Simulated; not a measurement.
**How far each method lies from UCCSDT(Q) for SiCGe⁺, doublet**

Geometry: that of the SiCGe, triplet, kept fixed.

```xyz
3

Ge    0.0000    0.0000    1.8296
C     0.0000    0.0000   -0.0386
Si    0.0000    0.0000   -1.7910
```

Basis cc-pVDZ. Only valence electrons are correlated (noble-gas cores and the filled d shells of p-block atoms frozen), which leaves 11 electrons in 39 orbitals. R marks a restricted (for open shells ROHF) determinant, U an unrestricted one. Active spaces: frontier = (9e, 9o) about the gap. No spin–orbit coupling is included, and no scalar relativity.

Full CI isn't at hand for all of this; UCCSDT(Q) serves as the reference, and is uncertain by about the last step of the cluster series. The frozen core follows each run's orbitals, which can shift R against U totals by a few meV for light atoms and by up to 0.1 eV past Ca.

- UHF ⟨S²⟩: 0.766
- T1 diagnostic (RCCSD): 0.0227
- largest doubles amplitude (RCCSD): 0.070
- T1 diagnostic (UCCSD): 0.0216

```json
{"level": "UHF", "E − E(UCCSDT(Q)) (mEh)": "273.09", "share of correlation (%)": "1.02", "wall time": "–"}
{"level": "UMP2", "E − E(UCCSDT(Q)) (mEh)": "51.53", "share of correlation (%)": "81.32", "wall time": "–"}
{"level": "UCCSD", "E − E(UCCSDT(Q)) (mEh)": "15.59", "share of correlation (%)": "94.35", "wall time": "–"}
{"level": "UCCSD(T)", "E − E(UCCSDT(Q)) (mEh)": "3.05", "share of correlation (%)": "98.90", "wall time": "44 s"}
{"level": "UCCSDT", "E − E(UCCSDT(Q)) (mEh)": "1.29", "share of correlation (%)": "99.53", "wall time": "–"}
```

The correlation energy at UCCSDT(Q), counted from RHF, is -7.508 eV. That run took 86 s on 1 thread of Arm Neoverse V2, shared host.

Run but not shown, since their state or frozen core can't be matched to the reference's or they repeat it: RHF, RMP2, CISD, RCCSD, RCCSD(T), BCCD(T), RCCSDT, RCCSDT(Q), CASSCF (frontier space), MRCISD (frontier space), MRCISD+Q (frontier space).

Times hold each run's SCF and search for its determinant on a shared host, so for small cases they say little of a method's own cost; they ran on 1 thread of Arm Neoverse V2.
